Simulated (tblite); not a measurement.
Compound: C4H7OS (doublet state).
Atom-mapped SMILES: `[CH3:1][S:2][C:3]1[CH2:4][CH2:5][O:6]1` (hydrogens: H7, H8, H9 on C1; H10, H11 on C4; H12, H13 on C5)

Computed geometry: GFN2-xTB, gas phase. This method treats the open shell by occupation alone, without spin polarisation.

Question: What internal coordinates does the optimisation give?

Answer: 
| bond | length (Å) |
| --- | --- |
| C1–S2 | 1.821 |
| S2–C3 | 1.731 |
| C3–C4 | 1.504 |
| C4–C5 | 1.533 |
| C5–O6 | 1.429 |
| C3–O6 | 1.401 |
| C1–H7, C1–H8, C1–H9 | 1.085 |
| C4–H10, C4–H11 | 1.090 |
| C5–H12, C5–H13 | 1.092 |

Bonds in one row agree within 0.01 Å and their mean is given. A selection of angles:
| angle | degrees |
| --- | --- |
| S2–C1–H7 | 109.1 |
| S2–C1–H8 | 108.2 |
| H7–C1–H8 | 110.7 |
| C1–S2–C3 | 97.5 |
| S2–C3–C4 | 127.1 |
| S2–C3–O6 | 120.9 |
| C4–C3–O6 | 94.0 |
| C3–C4–C5 | 83.3 |
| C3–C4–H10 | 115.0 |
| C5–C4–H10 | 115.7 |
| H10–C4–H11 | 109.3 |
| C4–C5–O6 | 91.6 |
| C4–C5–H12 | 115.5 |
| O6–C5–H12 | 110.8 |
| H12–C5–H13 | 110.1 |
| C3–O6–C5 | 91.0 |

Torsions: C1–S2–C3–C4 174° (antiperiplanar); S2–C3–C4–C5 -136° (anticlinal); C3–C4–C5–O6 2° (synperiplanar); C4–C5–O6–C3 -2° (synperiplanar); S2–C3–O6–C5 141° (anticlinal). The mirror-image conformer, all signs reversed, is as good.

The C–O distances run from 1.401 Å (C3–O6, drawn single) to 1.429 Å (C5–O6, drawn single), a spread of 0.028 Å. The 2 C–C bonds span 1.504 Å (C3–C4, drawn single) to 1.533 Å (C4–C5, drawn single), a spread of 0.029 Å. The 4-membered ring C3–C4–C5–O6 has internal angles of 83.3° to 94.0°; it is almost planar, 0.01 Å rms from its mean plane, widest ring torsion 2°. The 2 C–S bonds span 1.731 Å (S2–C3, drawn single) to 1.821 Å (C1–S2, drawn single), a spread of 0.090 Å. Of the pairs four or more bonds apart, O6···H8 is among the closest relative to their van der Waals radii: 2.51 Å, 92 % of the sum of Bondi's values. S2 (sulfur bonded to 2 C) is bent (angle 97.5°). O6 (oxygen bonded to 2 C) is bent (angle 91.0°).

Point group: C1 (no symmetry element, even within 0.4 Å). Its GFN2-xTB frequencies are all real (lowest 69 cm⁻¹).

On Intel Xeon at 2.50 GHz, one thread, on a shared host, this took 1.6 s wall, 1.1 s CPU. These figures are those of the optimisation.
